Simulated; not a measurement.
# Computed against measured: atomisation enthalpy at 298 K

8 molecules of light elements (H to F); the atomisation enthalpy at 298 K in kJ/mol, computed less measured. Shapes, held fixed at every level: PBE0-D4/def2-TZVP. Flexible molecules stand in one conformer, not always the lowest. Thermal terms are harmonic and unscaled (PBE0-D4/def2-TZVP); the spin-orbit lowering of the free atoms is taken from their spectra. Programs: an electronic-structure code. Measured values: Active Thermochemical Tables, CRC Handbook of Chemistry and Physics.

Levels: A = wB97M-V/def2-TZVPP; B = B2PLYP/def2-TZVPP; C = MP2/def2-TZVPP; D = CCSD(T)/def2-SVP.

```json
{"molecule": "NH3 (ammonia)", "from tabulated heats": "1172", "A": "+3", "B": "-10", "C": "-43", "D": "-105"}
{"molecule": "C3O2 (carbon suboxide)", "from tabulated heats": "2745", "A": "+6", "B": "+11", "C": "+80", "D": "-136"}
{"molecule": "C2H6O (dimethyl ether)", "from tabulated heats": "3175", "A": "+3", "B": "-32", "C": "-47", "D": "-152"}
{"molecule": "C3H5N (isocyanoethane)", "from tabulated heats": "3571", "A": "+8", "B": "-32", "C": "-47", "D": "-172"}
{"molecule": "C3H6O (acetone)", "from tabulated heats": "3924", "A": "+7", "B": "-35", "C": "-36", "D": "-168"}
{"molecule": "C3H9N (isopropylamine)", "from tabulated heats": "4669", "A": "+12", "B": "-46", "C": "-86", "D": "-223"}
{"molecule": "C5H7N (1-methylpyrrole)", "from tabulated heats": "5480", "A": "+19", "B": "-42", "C": "-23", "D": "-241"}
{"molecule": "C5H8O (cyclopentanone)", "from tabulated heats": "5770", "A": "+16", "B": "-60", "C": "-33", "D": "-231"}
```

Question: Which level does best on this set, which worst, and which err to one side?

Answer: 
```tsv
level	kind	mean error	mean absolute error	worst case
wB97M-V/def2-TZVPP	range-separated hybrid	+9.2	9.2	C5H7N
B2PLYP/def2-TZVPP	double hybrid	-30.8	33.5	C5H8O
MP2/def2-TZVPP	perturbation theory	-29.4	49.4	C3H9N
CCSD(T)/def2-SVP	coupled cluster or CI	-178.5	178.5	C5H7N
```

On this set wB97M-V/def2-TZVPP has the smallest mean absolute error and CCSD(T)/def2-SVP the largest. wB97M-V/def2-TZVPP is too high in 8 of 8; B2PLYP/def2-TZVPP is too low in 7 of 8; MP2/def2-TZVPP is too low in 7 of 8; CCSD(T)/def2-SVP is too low in 8 of 8. Heats of the atoms come from ATcT where it has them. The levels differ in basis as well as in method. For wB97M-V/def2-TZVPP and B2PLYP/def2-TZVPP and CCSD(T)/def2-SVP the error tends to grow with the atomisation enthalpy. Correlated wave functions converge slowly with the basis. The set is small.

Time and hardware: 40 timed runs behind this (inputs of 4 to 14 atoms) took 0.51 s to 18 min of wall time each (median 7.8 s), on 2 to 4 threads of various AMD EPYC and Arm Neoverse processors (where recorded). Among them: CCSD(T)/def2-SVP single point (8 runs), 0.51 to 13 s each; wB97M-V/def2-TZVPP single point (8 runs), 1.9 to 15 s each; CCSD(T)/def2-TZVPP single point (8 runs), 1.6 s to 18 min each; PBE0-D4/def2-TZVP vibrational analysis (8 runs), 7.5 s to 4.4 min each. Launch command of the longest: `dft run in.yaml --threads 4 --pin off --events-out ev --progress --plain --max-ram 10444MiB`. Each time covers all that its run computed. Some hosts were shared, so the times are rough. The program was a development build.
